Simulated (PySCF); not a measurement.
Gas-phase reaction: 4 AlCH3 + C4H8 (1-butene) ⇌ 2 Al2H6 + 4 C2H2 (acetylene)

Energies from PySCF, thermal terms from the rigid-rotor harmonic-oscillator model, ideal gas at 1 bar. S°(298 K) at PBE0/def2-TZVP differs from the NASA 1993 table for C4H8 (1-butene) (-15 J/mol/K); whether the harmonic model or the table's entry is off was not settled. † marks an energy on the PBE0/def2-TZVP geometry and frequencies; other levels use their own. MP2 freezes the core. All species are closed-shell singlets. AlCH3, Al2H6: computed as isolated molecules; such fragments, hydroxides, amides, oligomers or adducts are transient or little studied in the gas. MP2 isn't extrapolated to the basis-set limit; its ΔH°(298 K) is 411.4 kJ in def2-SVP and 403.4 kJ in def2-TZVPP. The harmonic model lacks anharmonicity and excited electronic states, which grow with temperature; levels with a mode under 35 cm⁻¹ are left out. Internal rotation in C4H8 (1-butene) is treated as a harmonic vibration of one conformer, which makes the entropy rough.

ΔH° and ΔS° at 298 K: MP2/def2-SVP† 411 kJ, 98 J/K; PBE0/def2-TZVP 528 kJ, 98 J/K; LDA/def2-TZVP† 599 kJ, 98 J/K.

### Question
With the heat capacities included, give log10 K (1 bar) at 500, 600, 800, 1400, 2000 K from MP2/def2-SVP†, PBE0/def2-TZVP, LDA/def2-TZVP†.

### Answer
| T (K) | MP2/def2-SVP† | PBE0/def2-TZVP | LDA/def2-TZVP† |
|---|---|---|---|
| 500 | -37.5 | -49.7 | -57.1 |
| 600 | -30.1 | -40.3 | -46.4 |
| 800 | -20.6 | -28.2 | -32.9 |
| 1400 | -7.9 | -12.3 | -14.9 |
| 2000 | -2.6 | -5.7 | -7.5 |
